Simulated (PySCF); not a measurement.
Species: C₄H₆N₂.
Structure used (PBE0-D3(BJ)/def2-SVP), in Å, numbered top down from 1:
```
atom  x, y, z in Å
C1     1.8130    0.0087    0.3142
C2     0.3401    0.1172    0.1436
N3    -0.4521    0.9467    0.7830
C4    -1.7144    0.7028    0.3173
C5    -1.6935   -0.2950   -0.6250
N6    -0.3731   -0.6581   -0.7238
H7     2.1249    0.7427    1.0668
H8     2.3535    0.2202   -0.6227
H9     2.1158   -0.9933    0.6591
H10   -2.5786    1.2569    0.6819
H11   -2.4747   -0.7657   -1.2164
H12    0.0028   -1.3729   -1.3320
```

Level: CAM-B3LYP/def2-SVPD in PySCF, non-relativistic, on one gas-phase PBE0-D3(BJ)/def2-SVP geometry that isn't relaxed in the solvent. The solvent is an IEF-PCM continuum (cavity from Bondi-type radii × 1.2). The model holds no explicit solvent molecules, cavitation or dispersion.

Gas phase at CAM-B3LYP/def2-SVPD: HOMO -7.68 eV, LUMO 1.16 eV, dipole 3.69 D.

Problem. What does the continuum do to the energy, the frontier levels and the dipole at CAM-B3LYP/def2-SVPD in chloroform and water?

Solution. 
```json
{"solvent": "chloroform", "ε": "4.711", "E(solvent) − E(gas) (kcal/mol)": "-6.26", "polarisation term (kcal/mol)": "-7.42", "distortion of the solute (kcal/mol)": "1.16", "HOMO (eV)": "-7.72", "LUMO (eV)": "1.48", "dipole (D)": "4.75"}
{"solvent": "water", "ε": "78.36", "E(solvent) − E(gas) (kcal/mol)": "-9.20", "polarisation term (kcal/mol)": "-11.83", "distortion of the solute (kcal/mol)": "2.63", "HOMO (eV)": "-7.76", "LUMO (eV)": "1.56", "dipole (D)": "5.31"}
```

The first energy column is the sum of the next two and covers electrostatics alone. The atom shares or the degeneracy of the LUMO differ from the gas phase in chloroform and water, so that column needn't follow one orbital. From chloroform to water the lowering changes by a factor 1.47, Onsager's factor (ε − 1)/(2ε + 1) by 1.38 and ε itself by 16.6.

Problem. Which radius a makes the point-dipole formula ΔE = −[(ε − 1)/(2ε + 1)]·μ²/a³ give the value in water, with the gas-phase dipole?

Solution. μ = 1.453 au and |ΔE| = 0.01466 Eh give a = 2.19 Å; the farthest nucleus lies 2.92 Å from the centroid of the nuclei, so such a sphere wouldn't even hold the nuclei. The formula assumes a rigid point dipole at the centre of a sphere.

Problem. Give the dipole vector in the frame of the coordinates (D, pointing from negative to positive charge), gas and water.

Solution. Gas (0.76, -2.69, -2.41), solvent (1.03, -3.87, -3.48). Its length changes by +44 % and its direction by less than 1°.

Problem. How does the static polarisability (CAM-B3LYP/def2-SVPD, frozen core, with the continuum's full static response) change?

Solution. 
```csv
medium,isotropic (au),principal values (au),⟨r²⟩ of the electrons (bohr²)
gas,59.7,"41.3, 62.3, 75.4",496.5
chloroform,73.7,"50.8, 78.9, 91.4",495.8
water,80.9,"56.8, 87.7, 98.2",495.5
```

The isotropic value in water is 1.36 times the gas-phase one; no cavity-field correction is applied. ⟨r²⟩ is taken about the centre of nuclear charge.

The run took 24 s of wall time on an Arm Neoverse V1 with one thread, no GPU (shared host). This is the whole response run at CAM-B3LYP/def2-SVPD in water, SCF included.
